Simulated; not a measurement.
# Which method gave which barrier?

Saddle point of C3H8O, singlet (C₃H₈O (CCOC) → CH₄O ([CH3][OH]) + C₂H₄ (C=C); bonds formed: O1–H9; bonds broken: O1–C3, C6–H9), PBE0-D4/def2-TZVP structure:

O1  (-0.866, -0.435, 0.066)
C2  (-0.638, -1.193, -1.095)
C3  (0.058, 1.134, 0.212)
H4  (-0.799, 1.764, 0.420)
H5  (0.431, 1.202, -0.806)
C6  (0.898, 0.680, 1.254)
H7  (1.934, 0.464, 1.022)
H8  (0.698, 1.020, 2.263)
H9  (0.034, -0.424, 0.896)
H10  (0.429, -1.217, -1.361)
H11  (-0.978, -2.220, -0.936)
H12  (-1.201, -0.775, -1.935)
(Å)

Basis: def2-TZVPP, with def2-QZVPP for the basis limit; cores frozen in the correlated methods. Extrapolation: Hartree–Fock as exp(−7.88 √X), correlation as X^−2.97. Four methods, as single points on the PBE0-D4 structures, gave these electronic barriers from the start structure: 60.00, 67.98, 69.99, 87.60 kcal/mol.

Problem. The methods were, in alphabetical order, BLYP-D4, CCSD(T), HF, PBE0-D4. Which gave which? (A judgement: the text doesn't fix the answer.)

Solution. Computed: BLYP-D4 60.00; PBE0-D4 67.98; CCSD(T) 69.99; HF 87.60 kcal/mol. For comparison, CCSD(T) at an estimated basis limit (MP2 extrapolated from triple and quadruple zeta, plus CCSD(T) − MP2 in triple zeta) gives 69.83 kcal/mol.

The T1 diagnostic stays at or below 0.017.

Labels in which every atom is bracketed show which atoms are joined, not bond orders.

For scale, one of the runs: CCSD(T)/def2-TZVPP, 236 basis functions (an equivalent command: `dft run in.yaml --threads 4`). The run took 100 s on 4 CPU threads (shared host), with 4.6 GiB of host memory at its peak.
